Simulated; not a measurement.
Input file:

```yaml
crystal:
  periodic: [false, false, false]
  atoms:
    - {symbol: N, position_ang: [0.000000, -0.484969, 1.254083]}
    - {symbol: Si, position_ang: [0.000000, 0.524235, 0.018749]}
    - {symbol: N, position_ang: [0.000000, -0.526367, -1.454098]}
    - {symbol: H, position_ang: [0.000000, -0.553520, 2.257049]}
basis:
  gaussian: {orbitals: cc-pVDZ}
total_charge: 1
magnetization: {spin_polarized: true, initial_magnetization: 2}
hamiltonian: {xc: {name: B2PLYP}}
correlation: {electrons: outside_noble_gas}
```

```sh
$ dft run in.yaml --threads 1 --pin off --events-out ev --progress --plain --max-ram 2393MiB
```

Output:

```
501 factors; integrals over basis functions are off by at most 1.3e-3 eV
mean field evaluation 1: about -10834.9801 eV, gradient 5.5e1 eV
mean field evaluation 2: about -10834.9810 eV, gradient 5.5e1 eV
mean field evaluation 4: about -10847.2485 eV, gradient 2.1e1 eV
mean field evaluation 8: about -10850.2306 eV, gradient 1.1e0 eV
mean field evaluation 16: about -10850.5796 eV, gradient 1.4e-1 eV
mean field evaluation 32: about -10850.6157 eV, gradient 1.5e-2 eV
mean field evaluation 64: about -10850.5625 eV, gradient 1.1e0 eV
mean field evaluation 96: about -10798.6945 eV, gradient 5.8e1 eV
mean field evaluation 128: about -10849.8437 eV, gradient 1.4e-3 eV
mean field -10850.61568013 eV, -398.7527714334 hartree, gradient 5.2e-6 eV, S^2 2.685311; 7 other end points of the search recorded, 0 dependent functions left out
7 core orbitals not correlated: weight in the atoms' cores, before any rotation towards them, 1.000 or more for the frozen orbitals, at most 0.000 for the correlated occupied ones
reference -10850.61578599 eV, -398.7527753236 hartree; 8, 6 occupied and 36, 38 virtual orbitals, 501 factors
second order -10.46577945 eV of doubles, -0.00000000 eV of singles
Total energy: -10853.44154644 eV, -398.8566201048 hartree
```

Ran on 1 thread of Arm Neoverse V1, shared host: 8 s wall, 0.28 GiB peak host memory.
